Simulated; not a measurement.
Born–Oppenheimer molecular dynamics of C2H6O + H2 (11 atoms, charge 0, multiplicity 1). It starts from a relaxed structure.

The calculation used an electronic-structure code, RKS PBE-D4/6-31G*.

```json
{"ensemble": "NVE (velocity Verlet)", "time step": "0.5 fs", "steps asked": "100", "starting velocities drawn for": "400 K", "seed": "283440"}
```

First frame:

```xyz
11
Properties=species:S:1:pos:R:3
H 0.159 0.226 -3.168
H 0.354 -0.024 -2.484
C -0.770 0.549 0.742
C 0.190 -0.639 0.781
O 1.143 -0.628 -0.287
H -1.512 0.483 1.557
H -1.307 0.585 -0.220
H -0.225 1.503 0.867
H -0.365 -1.585 0.658
H 0.699 -0.687 1.768
H 1.634 0.216 -0.214
```

Question: What does the run give?

Answer: All steps were run.

```json
{
 "steps done": "100",
 "time covered": "50 fs",
 "mean temperature over the second half": "184 K",
 "spread of the potential energy over the second half": "4.4 meV per atom",
 "mean potential energy of the second half above the start": "23.1 meV per atom"
}
```

The conserved energy stayed within 0.41 meV per atom of its start (net change 0.17 meV per atom), so the integration is sound. A run of 0.05 ps of so small a system gives no equilibrium averages.

Question: What happens to the structure?

Answer: The same pairs are bonded in the first frame and the last. Pairs count as bonded within 1.25 times the sum of covalent radii (0.12 Å more for H–H). Another seed would give other details.

Question: How do temperature and energy run in time?

Answer: 
| time (fs) | T (K) | potential energy less start (eV) | conserved less start (meV/atom) |
| --- | --- | --- | --- |
| 0.0 | 400 | 0.000 | 0.00 |
| 4.0 | 243 | 0.184 | 0.17 |
| 8.0 | 125 | 0.324 | 0.33 |
| 12.0 | 236 | 0.193 | 0.18 |
| 16.0 | 243 | 0.185 | 0.15 |
| 20.0 | 148 | 0.297 | 0.29 |
| 24.0 | 162 | 0.280 | 0.26 |
| 28.0 | 195 | 0.240 | 0.13 |
| 32.0 | 225 | 0.205 | 0.13 |
| 36.0 | 169 | 0.271 | 0.25 |
| 40.0 | 115 | 0.335 | 0.33 |
| 44.0 | 237 | 0.191 | 0.18 |
| 48.0 | 211 | 0.223 | 0.22 |

Time of the run: 110 s on 1 CPU thread of a shared host.
